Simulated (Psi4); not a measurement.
**USVWN5/6-311+G(d,p) run of C3H7 (SMILES C[CH]C)**

What is the vertical electron affinity of C3H7 at USVWN5/6-311+G**? 

The calculation is run with Psi4 1.11.

3 further runs of the same task are left out: 3 set aside as unsound or not needed.

## (1) The molecule

C3H7: 10 atoms, total charge 0, spin state doublet. SMILES: `C[CH]C`. The shape is that of a PBE0-D4/def2-TZVP optimisation.

Bond lengths: C1–C2 1.481 Å, C2–C3 1.481 Å, C1–H4 1.096 Å, C1–H5 1.092 Å, C1–H6 1.102 Å, C2–H7 1.084 Å, C3–H8 1.096 Å, C3–H9 1.092 Å, C3–H10 1.102 Å. Some angles: C1–C2–C3 120.7°, C1–C2–H7 119.0°, C3–C2–H7 119.0°, C2–C1–H4 111.4°, C2–C1–H5 112.2°, C2–C1–H6 111.9°, C2–C3–H8 111.4°, C2–C3–H9 112.2°, C2–C3–H10 111.9°, H4–C1–H5 108.1°.

## (2) A single-point energy at USVWN5/6-311+G(d,p)

c3h7.in reads:

```
memory 1600 mb

molecule {
  0 2
  C
  C 1 1.480903
  C 2 1.480946 1 120.69243
  H 1 1.096392 2 111.4187 3 -47.93487
  H 1 1.091673 4 108.11374 2 123.67582
  H 1 1.101967 5 107.01887 4 -113.72386
  H 2 1.084159 1 119.00379 5 23.88601
  H 3 1.09645 2 111.42036 7 -145.24352
  H 3 1.091566 8 108.11541 2 -123.69202
  H 3 1.102037 9 107.01361 8 113.71074
  symmetry c1
}

set basis 6-311+G**
set reference uks
set puream true
set e_convergence 1e-09
set d_convergence 1e-08
set scf_type pk
set dft_radial_points 99
set dft_spherical_points 590
set maxiter 100

e_tot, wfn = energy("scf", dft_functional={"name": "SVWN5", "x_functionals": {"LDA_X": {}}, "c_functionals": {"LDA_C_VWN": {}}}, return_wfn=True)
oeprop(wfn, "WIBERG_LOWDIN_INDICES", "MULLIKEN_CHARGES", "MAYER_INDICES")
print_variables()
```

Run with:

```sh
psi4 -n 1 c3h7.in c3h7.out
```

c3h7.out, cut to the lines that bear on the results:

```text
[...]
  Running in c1 symmetry.
[...]
  Nuclear repulsion =   75.722083616104257
[...]
  Multiplicity = 2
[...]
  Nalpha       = 13
  Nbeta        = 12
[...]
    Number of basis functions: 108
[...]
   @UKS iter   1:  -116.63847325259634    1.08727e-01   1.08310e-02 DIIS/ADIIS
[...]
   @UKS iter  13:  -117.35641964076228   -4.91696e-12   3.72479e-09 DIIS
[...]
   @S^2 Observed:                7.521238724E-01
[...]
    Orbital Energies [Eh]
    ---------------------
    Alpha Occupied:
       1A     -9.784974     2A     -9.767596     3A     -9.767580
       4A     -0.710825     5A     -0.625039     6A     -0.510343
       7A     -0.411846     8A     -0.387038     9A     -0.370988
      10A     -0.343955    11A     -0.317769    12A     -0.308389
      13A     -0.145384
    Alpha Virtual:
      14A     -0.005612    15A      0.019132    16A      0.021344
      17A      0.036358    18A      0.050945    19A      0.063255
      20A      0.067092    21A      0.072172    22A      0.092883
      23A      0.101828    24A      0.106291    25A      0.121338
[...]
  @UKS Final Energy:  -117.35641964076228
   => Energetics <=
    Nuclear Repulsion Energy =             75.7220836161042570
    One-Electron Energy =                -307.4071471632337307
    Two-Electron Energy =                 131.9701054969866618
    DFT Exchange-Correlation Energy =     -17.6414615906194783
    Empirical Dispersion Energy =           0.0000000000000000
    VV10 Nonlocal Energy =                  0.0000000000000000
    Total Energy =                       -117.3564196407622831
[...]
 Multipole Moments:
 ------------------------------------------------------------------------------------
     Multipole            Electronic (a.u.)      Nuclear  (a.u.)        Total (a.u.)
 ------------------------------------------------------------------------------------
 L = 1.  Multiply by 2.5417464519 to convert [e a0] to [Debye]
 Dipole X            :          0.1108414           -0.1977489           -0.0869075
 Dipole Y            :          0.7221198           -0.8047478           -0.0826280
 Dipole Z            :          0.4110595           -0.4580966           -0.0470371
 Magnitude           :                                                    0.1288130
[...]
  Mulliken Charges: (a.u.)
   Center  Symbol    Alpha    Beta     Spin     Total
       1     C     3.30866  3.36138 -0.05272 -0.67005
       2     C     3.46212  2.49892  0.96320  0.03895
       3     C     3.30866  3.36139 -0.05273 -0.67005
       4     H     0.42104  0.39643  0.02462  0.18253
       5     H     0.40680  0.40399  0.00281  0.18921
       6     H     0.43620  0.37380  0.06241  0.19000
       7     H     0.39246  0.42988 -0.03742  0.17766
       8     H     0.42105  0.39643  0.02462  0.18252
       9     H     0.40679  0.40399  0.00280  0.18923
      10     H     0.43622  0.37380  0.06242  0.18999
[...]
```

Run time: 37 s. Hardware: 1 thread of Intel Xeon Platinum 8488C (Sapphire Rapids), shared host; peak memory 0.61 GiB.

## (3) The singlet anion: energy and forces at SVWN5/6-311+G(d,p)

input.in reads:

```
memory 1.6 GB

molecule geom {
  -1 1
  C
  C 1 r2
  C 2 r3 1 a3
  H 1 r4 2 a4 3 d4
  H 1 r5 4 a5 2 d5
  H 1 r6 5 a6 4 d6
  H 2 r7 1 a7 5 d7
  H 3 r8 2 a8 7 d8
  H 3 r9 8 a9 2 d9
  H 3 r10 9 a10 8 d10

  r2 = 1.480903
  r3 = 1.480946
  a3 = 120.69243
  r4 = 1.096392
  a4 = 111.4187
  d4 = -47.93487
  r5 = 1.091673
  a5 = 108.11374
  d5 = 123.67582
  r6 = 1.101967
  a6 = 107.01887
  d6 = -113.72386
  r7 = 1.084159
  a7 = 119.00379
  d7 = 23.88601
  r8 = 1.09645
  a8 = 111.42036
  d8 = -145.24352
  r9 = 1.091566
  a9 = 108.11541
  d9 = -123.69202
  r10 = 1.102037
  a10 = 107.01361
  d10 = 113.71074
  units angstrom
  symmetry c1
  no_reorient
  no_com
}

set {
  basis 6-311+G**
  puream true
  e_convergence 1e-09
  d_convergence 1e-08
  scf_type pk
  dft_radial_points 99
  dft_spherical_points 590
}

e_tot, wfn = gradient("scf", dft_functional={"name": "SVWN5", "x_functionals": {"LDA_X": {}}, "c_functionals": {"LDA_C_VWN": {}}}, return_wfn=True)
```

Run with:

```sh
psi4 -i input.in -o input.out -n 1
```

input.out, cut to the lines that bear on the results:

```text
[...]
  Running in c1 symmetry.
[...]
  Nuclear repulsion =   75.722083616104257
[...]
  Multiplicity = 1
[...]
  Nalpha       = 13
  Nbeta        = 13
[...]
    Number of basis functions: 108
[...]
   @RKS iter   1:  -116.15712330643501    5.90077e-01   1.34757e-02 DIIS/ADIIS
[...]
   @RKS iter  15:  -117.34049096645619   -4.50484e-12   4.33404e-09 DIIS
[...]
  @RKS Final Energy:  -117.34049096645619
   => Energetics <=
    Nuclear Repulsion Energy =             75.7220836161042570
    One-Electron Energy =                -312.7783313650525656
    Two-Electron Energy =                 137.5593561263372635
    DFT Exchange-Correlation Energy =     -17.8435993438451561
    Empirical Dispersion Energy =           0.0000000000000000
    VV10 Nonlocal Energy =                  0.0000000000000000
    Total Energy =                       -117.3404909664561870
[...]
 Multipole Moments:
 ------------------------------------------------------------------------------------
     Multipole            Electronic (a.u.)      Nuclear  (a.u.)        Total (a.u.)
 ------------------------------------------------------------------------------------
 L = 1.  Multiply by 2.5417464519 to convert [e a0] to [Debye]
 Dipole X            :          0.2052141           -0.1977489            0.0074652
 Dipole Y            :          0.4712631           -0.8047478           -0.3334846
 Dipole Z            :          0.2680893           -0.4580966           -0.1900074
 Magnitude           :                                                    0.3838887
[...]
  -Total Gradient:
     Atom            X                  Y                   Z
    ------   -----------------  -----------------  -----------------
       1        0.001216745634     0.001641675237    -0.029285048359
       2       -0.023396003451    -0.006979978487    -0.004015303010
       3        0.001244396131    -0.024299395828     0.016457005282
       4       -0.008469660580     0.006826857700     0.007812619035
       5       -0.001582870360    -0.007569648886     0.003548359000
       6        0.018286062021     0.008795636780     0.016784679580
       7        0.004491857949    -0.006659029234    -0.003788475353
       8       -0.008451722301     0.010174582814     0.001870714712
       9       -0.001599758007    -0.000832818755    -0.008381815041
      10        0.018260273790     0.018902231148    -0.001002672613
[...]
```

It took 39 s on 1 thread of Intel Xeon Platinum 8488C (Sapphire Rapids), shared host; peak memory 0.61 GiB.

## (4) Results

At USVWN5/6-311+G**:

```
                                                            quantity          value
                                          doublet C3H7: total energy  -117.35642 Eh
                                         doublet C3H7: dipole moment         0.33 D
                    doublet C3H7: HOMO energy (highest over α and β)       -3.96 eV
                     doublet C3H7: LUMO energy (lowest over α and β)       -2.55 eV
                                                  doublet C3H7: ⟨S²⟩          0.752
                                         singlet anion: total energy  -117.34049 Eh
                                          singlet anion: HOMO energy        3.11 eV
                                          singlet anion: LUMO energy        3.64 eV
singlet anion: HOMO–LUMO gap (to an unbound level, set by the basis)        0.53 eV
                             singlet anion: largest force on an atom     1.510 eV/Å
                   vertical electron affinity (to the singlet anion)      -0.433 eV
```

What this shows: The anion lies 0.43 eV (41.8 kJ/mol) above the neutral: the electron isn't bound at this level, and such a value depends on the basis. The HOMO (singlet anion) lies at positive energy, 3.11 eV, as semi-local functionals often give for anions; only total energies tell whether the electron is bound.
